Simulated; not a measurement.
Two isomers of C4H8O: A = `C/C=C\OC`, B = `C=CCCO`.

Computed with an electronic-structure code on PBE0-D4/def2-TZVP structures; ΔE is electronic, products minus reactants. CCSD(T)/CBS is the MP2 limit (def2-TZVPP, def2-QZVPP) plus CCSD(T) − MP2 in def2-TZVPP, frozen cores. DFT in def2-TZVPP. B3LYP here is the variant with VWN-RPA as its local correlation; programs differ in this. One conformer a species, not always the lowest.

A:

Z-matrix (Å, degrees):
```
C
C 1 1.490
H 1 1.094 2 111.1
H 1 1.095 2 111.2 3 -118.8
H 1 1.090 2 111.2 3 120.7
C 2 1.328 1 125.2 3 -123.6
H 2 1.084 1 118.5 3 57.0
O 6 1.355 2 122.8 1 -1.1
H 6 1.088 2 121.7 1 180.0
C 8 1.407 6 114.8 2 169.9
H 10 1.096 8 111.4 6 -64.4
H 10 1.089 8 107.0 6 176.5
H 10 1.096 8 111.3 6 57.5
```

B:

Z-matrix (Å, degrees):
```
C
C 1 1.498
C 1 1.516 2 114.9
H 1 1.098 2 108.8 3 -123.0
H 1 1.096 2 108.9 3 122.3
C 2 1.328 1 126.5 3 14.1
H 2 1.088 1 115.3 3 -166.1
O 3 1.410 1 112.7 2 65.4
H 3 1.092 1 109.6 2 -176.7
H 3 1.100 1 110.1 2 -59.3
H 6 1.083 2 121.0 1 179.4
H 6 1.086 2 122.6 1 0.5
H 8 0.962 3 107.6 1 -50.2
```

Q: Which is lower in electronic energy at CCSD(T)/CBS, and by how much? (Estimate.)

A: Computed: B, by 26.6 kJ/mol.

Q: Give E(B) − E(A) in kJ/mol with CCSD(T)/def2-TZVPP, B2PLYP, ωB97M-V, B3LYP, r2SCAN-D4, PBE-D4, B3LYP-D4. (An estimate is asked.)

A: the program gave: CCSD(T)/def2-TZVPP -24.3, B2PLYP -14.7, ωB97M-V -21.0, B3LYP -8.4, r2SCAN-D4 -13.5, PBE-D4 -11.9, B3LYP-D4 -12.5. None reverses the order clearly.

Largest T1 diagnostic: 0.011.

In def2-TZVPP, CCSD(T) changes the Hartree–Fock value by −10.1 kJ/mol (the triples alone add +0.1 kJ/mol) and MP2 changes it by −11.5 kJ/mol. The D4 term adds −4.0 kJ/mol with B3LYP and −2.0 kJ/mol with PBE0; it sums over pairs of atoms, weighted by their polarisabilities, and B3LYP, whose exchange is more repulsive, gets the larger term.

Wall-clock times of runs on species here (13 atoms): PBE0-D4/def2-TZVPP single point (2 runs), 0.9 to 2.8 s each; B97M-V/def2-TZVPP single point, 2.5 s; B3LYP-D4/def2-TZVPP single point (2 runs), 1.6 to 4.6 s each; wB97M-V/def2-TZVPP single point (2 runs), 3.1 to 12 s each; PBE0-D4/def2-TZVP relaxation (2 runs), 8 to 41 s each; CCSD(T)/def2-TZVPP single point (2 runs), 50 s to 3.7 min each. They ran on 4 threads of AMD EPYC 9R45 or Arm Neoverse V1. The hosts were shared with other jobs. The program was a development build.
